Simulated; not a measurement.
Two structures of C6H13, doublet, reached by relaxing down either side of one saddle point (PBE0-D4/def2-TZVP). Energies are electronic, without zero-point energy. Computed with an electronic-structure code (basis: def2-TZVPP and def2-QZVPP); correlated methods freeze the cores; orbitals are unrestricted. Extrapolation: Hartree–Fock as exp(−7.88 √X), correlation as X^−2.97. First:

C1  (-0.859, 1.524, -1.027)
C2  (-1.004, 0.206, -0.925)
C3  (-2.119, -0.415, -0.146)
C4  (-0.060, -0.753, -1.576)
C5  (1.107, -0.331, 1.997)
C6  (2.215, 0.236, 1.201)
H7  (-1.549, 2.208, -0.546)
H8  (-0.048, 1.961, -1.600)
H9  (-1.722, -1.067, 0.639)
H10  (-2.738, -1.045, -0.793)
H11  (-2.759, 0.336, 0.317)
H12  (0.721, -0.238, -2.138)
H13  (-0.594, -1.421, -2.259)
H14  (0.417, -1.388, -0.822)
H15  (0.158, 0.186, 2.067)
H16  (1.263, -1.189, 2.639)
H17  (2.872, -0.543, 0.801)
H18  (1.841, 0.836, 0.368)
H19  (2.856, 0.897, 1.805)
(Å)

Second:

C1  (-0.275, 1.152, 0.075)
C2  (-0.769, -0.029, -0.687)
C3  (-1.741, -0.946, -0.037)
C4  (-0.090, -0.481, -1.928)
C5  (0.531, 0.804, 1.335)
C6  (1.794, 0.013, 1.041)
H7  (-1.130, 1.768, 0.386)
H8  (0.343, 1.781, -0.576)
H9  (-1.242, -1.750, 0.529)
H10  (-2.379, -1.443, -0.774)
H11  (-2.385, -0.417, 0.672)
H12  (0.432, 0.339, -2.427)
H13  (-0.801, -0.916, -2.639)
H14  (0.661, -1.265, -1.733)
H15  (0.788, 1.733, 1.854)
H16  (-0.107, 0.237, 2.022)
H17  (1.562, -0.951, 0.581)
H18  (2.448, 0.556, 0.353)
H19  (2.361, -0.185, 1.954)
(Å)

Which bonds change from the first to the second?

C₂H₅ ([CH2][CH3]) + C₄H₈ (C=C(C)C) → C₆H₁₃ ([CH3][CH2][CH2][C]([CH3])[CH3]); bonds formed: C1–C5.

Give the saddle point's structure and its height above each. (Judge from chemistry; the value comes from the calculation.)

The calculation gives: 8.01 kcal/mol above the first and 30.97 kcal/mol above the second (CCSD(T) at an estimated basis limit (MP2 extrapolated from triple and quadruple zeta, plus CCSD(T) − MP2 in triple zeta)).
```xyz
19
angstrom
C -0.6368 1.1528 -0.1397
C -0.8770 -0.0442 -0.7234
C -1.9267 -0.9708 -0.2063
C -0.0453 -0.5534 -1.8535
C 0.8535 0.8698 1.6258
C 1.9764 0.0657 1.0801
H -1.3333 1.5625 0.5823
H 0.0583 1.8520 -0.5907
H -1.4799 -1.8933 0.1860
H -2.6124 -1.2777 -1.0042
H -2.5136 -0.5139 0.5920
H 0.7059 0.1738 -2.1649
H -0.6698 -0.7935 -2.7221
H 0.4717 -1.4823 -1.5827
H 1.0125 1.9284 1.8046
H 0.1635 0.3879 2.3101
H 1.6338 -0.9102 0.7261
H 2.4682 0.5708 0.2439
H 2.7512 -0.1245 1.8366
```

T1 diagnostic: at most 0.024. ⟨S²⟩ of the unrestricted Hartree–Fock references: 0.76 to 0.97 (a pure state has 0.75). The unrestricted reference is spin-contaminated, which hurts MP2 most.

Labels in which every atom is bracketed show which atoms are joined, not bond orders.

For scale, one of the runs: CCSD(T)/def2-TZVPP, 368 basis functions (an equivalent command: `dft run in.yaml --threads 2 --backend cuda`). Hardware: 2 CPU threads and a share of one NVIDIA H100, shared host. Wall time 3.7 min; peak host memory 2.3 GiB.
